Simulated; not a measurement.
The same path of C3H4O2 (9 atoms, charge 0, multiplicity 1) was run twice with different band settings. The coordinate that changes most is the dihedral O1–C2–C3–C4.

The calculation used RKS PBE-D4/6-31G.

Relaxed end points:

```xyz
9
Properties=species:S:1:pos:R:3
O -0.742 1.597 0.175
C 0.468 1.146 0.182
C 0.774 -0.242 0.009
C -0.267 -1.138 -0.173
O -1.559 -0.759 -0.195
H 1.294 1.866 0.328
H 1.807 -0.590 0.020
H -0.122 -2.213 -0.312
H -1.565 0.288 -0.051
```

```xyz
9
Properties=species:S:1:pos:R:3
O 1.531 1.995 0.361
C 0.578 1.193 0.195
C 0.721 -0.237 0.007
C -0.319 -1.104 -0.172
O -1.665 -0.816 -0.210
H -0.474 1.593 0.189
H 1.735 -0.643 0.010
H -0.172 -2.177 -0.311
H -1.846 0.151 -0.087
```

Common settings: movable images 7; climbing image yes; spring 5.0 eV/Å²; optimiser quadratic models (default); start path IDPP; iteration limit 60; end points relaxed.

| run | force threshold |
| --- | --- |
| 1 | 0.05 eV/Å |
| 2 | 0.2 eV/Å |

(1) What does each run give, and how far can it be trusted?

## Answers

(1) Run 1: converged after 7 iterations, highest image 1.117 eV above the first end. A vibrational analysis at the climbing image gives one clearly imaginary mode, 269i cm⁻¹: a first-order saddle point.
Run 2: converged after 6 iterations, highest image 1.117 eV above the first end. The threshold of 0.2 eV/Å is loose, so the images may lie well off the minimum-energy path. Another band between the same ends (7 images) ends at a top of the same energy, where a vibrational analysis finds 1 clearly imaginary mode.
Limits of this set-up: no polarisation functions.

Wall-clock times: PBE-D4/6-31G relaxation (2 runs, 9 atoms), 19 to 21 s each; PBE-D4/6-31G vibrational analysis, 88 s; PBE-D4/6-31G path search (2 runs, 9 atoms), 1.8 to 2.1 min each. They ran on one thread of AMD EPYC 7R43 (Zen 3). Launch command: `dft run input.yaml --threads 1 --pin off --max-ram 2048MiB --backend cpu --events-out ev --progress --plain --runs-dir out`. The times give a sense of scale, and aren't a controlled comparison. The hosts were shared, and the program was a development build.
